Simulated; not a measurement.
# SiNH2Cl (SMILES N[Si]Cl) at 6 levels

Aim: a comparison of 6 runs (CAM-B3LYP/STO-3G, UB3LYP/STO-3G, UPBE/STO-3G, RPA@PBE/STO-3G, UMP2/STO-3G, UCCSD(T)/STO-3G) of SiNH2Cl. 

The results are computed with an electronic-structure code.

66 further runs of the same task are left out: 66 set aside as unsound or not needed.

## 1. The system as given

SiNH2Cl has 5 atoms, charge 0, and is taken as a singlet. As SMILES, `N[Si]Cl`. The H4–N1 distance was set to 1.261 Å, away from the relaxed value.

Bond lengths: N1–Si2 1.701 Å, Si2–Cl3 2.104 Å, N1–H5 1.010 Å. Angles: N1–Si2–Cl3 98.2°, Si2–N1–H5 126.0°. A long bond or contact: N1–H4 1.261 Å.

## 2. A single-point energy at CAM-B3LYP/STO-3G (run 1)

File molecule.yaml:

```yaml
crystal:
  periodic: [false, false, false]
  atoms:
    - {symbol: N, position_ang: [-0.066921, 0.344587, -0.235525]}
    - {symbol: Si, position_ang: [-0.034921, -0.580613, 1.190975]}
    - {symbol: Cl, position_ang: [0.730279, -2.363313, 0.375675]}
    - {symbol: H, position_ang: [-0.473300, 1.538600, -0.227400]}
    - {symbol: H, position_ang: [0.219879, 0.031787, -1.151625]}
basis:
  gaussian:
    orbitals: STO-3G
hamiltonian:
  xc: {name: CAM-B3LYP}
accuracy: high
```

The run is started by

```
$ dft run molecule.yaml --threads 1 --pin off --max-ram 2610MiB --events-out events.jsonl --progress --plain --runs-dir runs
```

The program printed:

```text
Warning: RAYON_NUM_THREADS=1 ignored (pool sized by the plan → 1); use --threads N
Functional definition: CAM-B3LYP
  name "CAM-B3LYP"
  parameter alpha = 0.19
  parameter beta = 0.46
  parameter omega = 0.33/bohr
  parameter ac = 0.81
  exchange = (1 - alpha - beta)*b88_x + beta*b88_x_sr(omega) + alpha*exact_x + beta*exact_x_lr(omega)
  correlation = (1 - ac)*vwn5_c + ac*lyp_c
456 factors; integrals over basis functions are off by at most 1.9e-8 eV
182 factors; integrals over basis functions are off by at most 1.0e-9 eV
mean field evaluation 1: about -21672.1027 eV, gradient 2.0e1 eV
mean field evaluation 2: about -21672.0458 eV, gradient 2.5e1 eV
mean field evaluation 4: about -21673.7958 eV, gradient 2.4e-1 eV
mean field evaluation 8: about -21673.7708 eV, gradient 2.8e-3 eV
mean field evaluation 16: about -21673.7708 eV, gradient 1.3e-7 eV
mean field -21673.77081419 eV, -796.4963864121 hartree, gradient 1.8e-8 eV, S^2 0.000000; 0 other end points of the search recorded, 0 dependent functions left out
reference -21673.77082842 eV, -796.4963869349 hartree; 20, 20 occupied and 5, 5 virtual orbitals, 456 factors
Total energy: -21673.77082842 eV, -796.4963869349 hartree
```

Wall time 1.6 s (1 thread of Arm Neoverse V1, shared host); peak memory 0.1 GiB.

## 3. A single-point energy at UB3LYP/STO-3G (run 2)

File job.yaml:

```yaml
crystal:
  periodic: [false, false, false]
  atoms:
    - {symbol: "N", position_ang: [-0.066921, 0.344587, -0.235525]}
    - {symbol: Si, position_ang: [-0.034921, -0.580613, 1.190975]}
    - {symbol: Cl, position_ang: [0.730279, -2.363313, 0.375675]}
    - {symbol: H, position_ang: [-0.473300, 1.538600, -0.227400]}
    - {symbol: H, position_ang: [0.219879, 0.031787, -1.151625]}
basis:
  gaussian: {orbitals: STO-3G}
magnetization: {spin_polarized: true}
hamiltonian: {xc: {name: B3LYP}}
accuracy: high
```

The run is started by

```
$ dft run job.yaml --threads 1 --pin off --max-ram 2610MiB --events-out events.jsonl --progress --plain --runs-dir runs
```

The program printed:

```text
Warning: RAYON_NUM_THREADS=1 ignored (pool sized by the plan → 1); use --threads N
Functional definition: B3LYP
  name "B3LYP"
  parameter a0 = 0.2
  parameter ax = 0.72
  parameter ac = 0.81
  exchange = (1 - a0 - ax)*slater_x + ax*b88_x + a0*exact_x
  correlation = (1 - ac)*vwn_rpa_c + ac*lyp_c
456 factors; integrals over basis functions are off by at most 1.9e-8 eV
mean field evaluation 1: about -21673.4852 eV, gradient 1.6e1 eV
mean field evaluation 2: about -21668.8927 eV, gradient 3.3e1 eV
mean field evaluation 4: about -21675.4241 eV, gradient 7.3e-1 eV
mean field evaluation 8: about -21675.4051 eV, gradient 2.4e-3 eV
mean field evaluation 16: about -21675.4051 eV, gradient 5.7e-8 eV
mean field -21675.40507006 eV, -796.5564442073 hartree, gradient 5.7e-8 eV, S^2 0.000000; 0 other end points of the search recorded, 0 dependent functions left out
reference -21675.40509925 eV, -796.5564452803 hartree; 20, 20 occupied and 5, 5 virtual orbitals, 456 factors
Total energy: -21675.40509925 eV, -796.5564452803 hartree
```

Run time: 2.4 s. Hardware: 1 thread of Arm Neoverse V1, shared host; peak memory 0.14 GiB.

Runs 3 to 5 aren't shown in full; the table further down has their settings and results.

## 4. A single-point energy at UCCSD(T)/STO-3G (run 6)

File job.yaml:

```yaml
crystal:
  periodic: [false, false, false]
  atoms:
    - symbol: "N"
      position_ang: [-0.066921, 0.344587, -0.235525]
    - symbol: Si
      position_ang: [-0.034921, -0.580613, 1.190975]
    - symbol: Cl
      position_ang: [0.730279, -2.363313, 0.375675]
    - symbol: H
      position_ang: [-0.473300, 1.538600, -0.227400]
    - symbol: H
      position_ang: [0.219879, 0.031787, -1.151625]
basis:
  gaussian:
    orbitals: STO-3G
accuracy: high
correlation:
  method: ccsd_t
  frozen_orbitals: {Cl: 5, H: 0, "N": 1, Si: 5}
magnetization:
  spin_polarized: true
  initial_magnetization: 0
scf:
  omitted_lower_state_checks: [cluster_reference, increment]
```

The run is started by

```
$ dft run job.yaml --threads 1 --pin off --max-ram 2610MiB --events-out events.jsonl --progress --plain --runs-dir runs
```

The program printed:

```text
Warning: RAYON_NUM_THREADS=1 ignored (pool sized by the plan → 1); use --threads N
[... 12 lines left out ...]
11 core orbitals not correlated: weight in the atoms' cores, before any rotation towards them, 1.000 or more for the frozen orbitals, at most 0.000 for the correlated occupied ones
[... 23 lines left out ...]
Total energy: -21639.10998121 eV, -795.2226242941 hartree
Checks for a lower state left out: cluster_reference, increment
```

Wall time 0.49 s (1 thread of Arm Neoverse V1, shared host).

## 5. All runs side by side

```
run             level  frozen core orbitals  energy (Eh)  wall time
  1  CAM-B3LYP/STO-3G                     –  -796.496387      1.6 s
  2     UB3LYP/STO-3G                     –  -796.556445      2.4 s
  3       UPBE/STO-3G                     –  -796.132767      2.5 s
  4    RPA@PBE/STO-3G                    11  -795.287300      2.3 s
  5       UMP2/STO-3G                    11  -795.192413     0.34 s
  6   UCCSD(T)/STO-3G                    11  -795.222624     0.49 s
```

## 6. What came out

| quantity | value |
| --- | --- |
| run 6: total energy | -795.22262 Eh |
| run 6: correlation energy (11 core orbitals frozen) | -124.9 mEh |
| run 6: (T) correction | -4.01 mEh |
| run 6: T1 diagnostic | 0.022 |

In words: Totals of different functionals can't be ranked against each other. In runs 1, 2, 3, 4, 5, 6 the basis is minimal, so the values are rough. All runs together took 9.6 s, the longest 2.5 s.
